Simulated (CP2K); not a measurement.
# BNH3 (SMILES B[NH]): AM1

What is the vertical doublet–quartet gap of BNH3 at AM1? 

Program for the calculation: CP2K 2026.2.

3 further runs of the same task are left out: 3 set aside as unsound or not needed.

## Step 1: The structure to begin with

The species is BNH3 (5 atoms), meant as a doublet with charge 0. SMILES: `B[NH]`. The coordinates come from a PBE0-D4/def2-TZVP relaxation.

Bond lengths: B1–N2 1.329 Å, B1–H3 1.210 Å, B1–H4 1.204 Å, N2–H5 0.999 Å. Angles: B1–N2–H5 163.9°, N2–B1–H3 118.8°, N2–B1–H4 121.2°, H3–B1–H4 119.9°.

## Step 2: A single-point energy at AM1

Contents of molecule.xyz:

```xyz
5

B     -0.310800    -0.370100    -0.091600
N      0.531200     0.655200    -0.019800
H     -0.414800    -1.107400     0.862500
H     -0.964100    -0.573100    -1.081900
H      1.208400     1.321700     0.289300
```

Contents of job.inp:

```
&FORCE_EVAL
  METHOD QUICKSTEP
  &DFT
    MULTIPLICITY 2
    UKS T
    &QS
      METHOD AM1
      EPS_DEFAULT 1.0E-10
      &SE
        &COULOMB
          CUTOFF [angstrom] 50
          RC_RANGE [angstrom] 0
        &END
        &EXCHANGE
          CUTOFF [angstrom] 50
          RC_RANGE [angstrom] 0
        &END
      &END
    &END
    &POISSON
      PERIODIC NONE
      POISSON_SOLVER ANALYTIC
    &END
    &SCF
      SCF_GUESS ATOMIC
      EPS_SCF 1.0E-07
      MAX_SCF 150
      ADDED_MOS 4
      &DIAGONALIZATION
        ALGORITHM STANDARD
      &END
      &MIXING
        METHOD DIRECT_P_MIXING
        ALPHA 0.4
      &END
    &END
    &PRINT
      &MOMENTS
        PERIODIC F
        REFERENCE COM
        MAX_MOMENT 1
      &END
      &MO ON
        ENERGIES T
        OCCUPATION_NUMBERS T
        NDIGITS 6
        &EACH
          QS_SCF 0
        &END
        ADD_LAST NUMERIC
      &END
      &HIRSHFELD OFF
      &END
    &END
  &END
  &SUBSYS
    &CELL
      ABC 18.2 18.4 17.9
      PERIODIC NONE
    &END
    &TOPOLOGY
      COORD_FILE_NAME molecule.xyz
      COORD_FILE_FORMAT XYZ
      &CENTER_COORDINATES
      &END
    &END
  &END
&END

&GLOBAL
  PROJECT_NAME job
  RUN_TYPE ENERGY
  PRINT_LEVEL MEDIUM
&END
```

The run is started by

```
$ OMP_NUM_THREADS=1 cp2k.psmp job.inp > job.out
```

The log of the run:

```text
CP2K| version string:                                       CP2K version 2026.2
[...]
 GLOBAL| Method name                                                        CP2K
[...]
 GLOBAL| Run type                                                         ENERGY
[...]
                             - Atoms:                                          5
[...]
                             - Spherical basis functions:                     11
[...]
 Number of electrons:                                                          6
[...]
     1 P_Mix/Diag. 0.40E+00    0.0     0.33610198        -8.4279955755 -8.43E+00
[...]
    23 DIIS/Diag.  0.55E-07    0.0     0.00000008       -11.6359816972 -1.67E-13
  *** SCF run converged in    23 steps ***
  Core-core repulsion energy [eV]:                            327.75919411005799
  Core Hamiltonian energy [eV]:                              -492.56999154931788
  Two-electron integral energy [eV]:                         -303.64073414329835
  Electronic energy [eV]:                                    -644.39035862096705
  Total energy [eV]:                                         -316.63116451090906
  Atomic reference energy [eV]:                               317.87701001008878
  Heat of formation [kcal/mol]:                                28.72988200125400
[...]
 SE_DIPOLE| Moment [Debye]         -0.79176451      -0.72326312      -0.45172732
 SE_DIPOLE| Derivative [a.u.]       0.00000000       0.00000000       0.00000000
 ENERGY| Total FORCE_EVAL ( QS ) energy [hartree]            -11.635981697219714
[...]
```

It took 1.2 s on 1 thread of Intel Xeon at 2.70GHz, shared host; peak memory 0.19 GiB.

## Step 3: The quartet, same level

molecule.xyz is that of step 2.

Contents of job.inp:

```
&GLOBAL
  PROJECT job
  RUN_TYPE ENERGY
  PRINT_LEVEL MEDIUM
&END GLOBAL
&FORCE_EVAL
  METHOD Quickstep
  &DFT
    CHARGE 0
    MULTIPLICITY 4
    UKS T
    &QS
      METHOD AM1
      EPS_DEFAULT 1.0E-10
      &SE
        &COULOMB
          CUTOFF [angstrom] 50
          RC_RANGE [angstrom] 0
        &END COULOMB
        &EXCHANGE
          CUTOFF [angstrom] 50
          RC_RANGE [angstrom] 0
        &END EXCHANGE
      &END SE
    &END QS
    &POISSON
      PERIODIC NONE
      POISSON_SOLVER ANALYTIC
    &END POISSON
    &SCF
      SCF_GUESS ATOMIC
      EPS_SCF 1.0E-07
      MAX_SCF 150
      ADDED_MOS 4
      &DIAGONALIZATION
        ALGORITHM STANDARD
      &END DIAGONALIZATION
      &MIXING
        METHOD DIRECT_P_MIXING
        ALPHA 0.4
      &END MIXING
    &END SCF
    &PRINT
      &MOMENTS
        PERIODIC F
        REFERENCE COM
        MAX_MOMENT 1
      &END MOMENTS
      &MO ON
        ENERGIES T
        OCCUPATION_NUMBERS T
        NDIGITS 6
        &EACH
          QS_SCF 0
        &END EACH
        ADD_LAST NUMERIC
      &END MO
      &HIRSHFELD OFF
      &END HIRSHFELD
    &END PRINT
  &END DFT
  &SUBSYS
    &CELL
      ABC [angstrom] 18.2 18.4 17.9
      PERIODIC NONE
    &END CELL
    &TOPOLOGY
      COORD_FILE_NAME molecule.xyz
      COORD_FILE_FORMAT XYZ
      &CENTER_COORDINATES
      &END CENTER_COORDINATES
    &END TOPOLOGY
  &END SUBSYS
&END FORCE_EVAL
```

The run is started by

```
$ OMP_NUM_THREADS=1 cp2k.psmp -i job.inp -o job.out
```

The log of the run:

```text
CP2K| version string:                                       CP2K version 2026.2
[...]
 GLOBAL| Method name                                                        CP2K
[...]
 GLOBAL| Run type                                                         ENERGY
[...]
                             - Atoms:                                          5
[...]
                             - Spherical basis functions:                     11
[...]
 Number of electrons:                                                          7
[...]
     1 P_Mix/Diag. 0.40E+00    0.0     0.52310280        -8.4279955755 -8.43E+00
[...]
    30 DIIS/Diag.  0.53E-07    0.0     0.00000009       -11.4799769529 -5.33E-14
  *** SCF run converged in    30 steps ***
  Core-core repulsion energy [eV]:                            327.75919411005799
  Core Hamiltonian energy [eV]:                              -464.96715467032226
  Two-electron integral energy [eV]:                         -350.35619793911070
  Electronic energy [eV]:                                    -640.14525363987764
  Total energy [eV]:                                         -312.38605952981965
  Atomic reference energy [eV]:                               317.87701001008878
  Heat of formation [kcal/mol]:                               126.62433622525795
[...]
 SE_DIPOLE| Moment [Debye]         -0.34060408      -0.34279414      -0.14435764
 SE_DIPOLE| Derivative [a.u.]       0.00000000       0.00000000       0.00000000
 ENERGY| Total FORCE_EVAL ( QS ) energy [hartree]            -11.479976952901406
[...]
```

Run time: 1.4 s. Hardware: 1 thread of Intel Xeon at 2.70GHz, shared host; peak memory 0.19 GiB.

## Step 4: Summary of results

Level: AM1.

```
                                        quantity           value
                           doublet: total energy    -11.63598 Eh
                          doublet: dipole moment          1.16 D
     doublet: HOMO energy (highest over α and β)        -9.93 eV
      doublet: LUMO energy (lowest over α and β)         0.30 eV
                      doublet: heat of formation   28.7 kcal/mol
                           quartet: total energy    -11.47998 Eh
                          quartet: dipole moment          0.50 D
     quartet: HOMO energy (highest over α and β)        -6.33 eV
      quartet: LUMO energy (lowest over α and β)        -1.75 eV
                      quartet: heat of formation  126.6 kcal/mol
vertical energy of the quartet above the doublet        4.245 eV
```

At this shape the quartet lies 4.25 eV (98 kcal/mol) above the doublet.
